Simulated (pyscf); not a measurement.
Routes from F–SiH•–F + H₂

Candidate steps break at most two bonds and form at most two. Each was searched with GFN2-xTB (tblite) first. PySCF, gas phase, ωB97X-D3(BJ)/def2-SVP geometries. Energies: ωB97M-D3(BJ)/def2-TZVP, kcal/mol, from the separated reactants, doublet surface; ΔG‡ with ideal gas, 1 atm, RRHO with modes under 100 cm⁻¹ raised to 100, one conformer, R ln 2 for chiral ones without a mode under 150 cm⁻¹.

| products | type | ΔE‡ | ΔE | ΔG‡ 298 K | ΔG‡ 900 K | ν‡ (cm⁻¹) |
|---|---|---|---|---|---|---|
| F–SiH₂–F + H• | hydrogen abstraction | 13.7 | +6.9 | 19.1 | 35.0 | 1233i |
| HF + F–SiH₂• | four-centre exchange | 52.8 | +30.0 | 61.1 | 78.3 | 1038i |
| HF + F–SiH: [singlet] + H• | concerted fragmentation | 89.1 | +89.8 | – | – | 2378i |

A dash marks a saddle under its separated products, where this table gives no free-energy barrier. Row 2: On the product side the descent ends in a complex, 4.1 kcal/mol under the separated species and 28.1 kcal/mol under the saddle at ωB97X-D3(BJ)/def2-TZVP. Row 3: On the product side the descent ends in a complex, 6.8 kcal/mol under the separated species and 6.4 kcal/mol under the saddle at ωB97X-D3(BJ)/def2-TZVP. 

Candidates for which no direct saddle was found, with how the search ended (this doesn't prove that none exists):
- F–Si:–F + H₂ + H: saddle search did not converge

Plain bond fissions and candidates not yet searched are not listed, and one of them may be faster. Each barrier is that of the saddle found; lower ones may exist.
